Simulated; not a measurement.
NaI (rock salt, space group No. 225), the unnamed program at the PBE level (PAW), all energies at zero smearing, with the estimated change up to a 700 eV cutoff added, with one set of potentials and settings (totals compare only within such a set). Cell of 2 atoms (1 Na, 1 I): -9001.887 eV.

| element | reference phase | E (eV/atom) |
|---|---|---|
| Na | P6_3/mmc, 2 atoms in the cell | -1486.4171 |
| I | Cmce, 4 atoms in the cell | -7512.9095 |

Formation energy per atom, worked out: (-9001.887 − 1×(-1486.4171) − 1×(-7512.9095))/2 = -1.280 eV/atom (-124 kJ per mol of atoms), at 0 K, without zero-point energy or fitted corrections.

Measured, for comparison: ΔH_f (eV/atom) -1.49 [room temperature; 298 K; as given in McBride, Gordon, Reno, NASA TM-4513 (1993)] against -1.28. The calculation is for a static lattice.

Space group Fm-3m (rock salt). Symmetry was held in the PBE relaxation. The references are the lowest solids computed at this level, not always the standard phases. Spin–orbit coupling is left out wherever it is not named.

Potentials: the later of the program's two PAW sets.
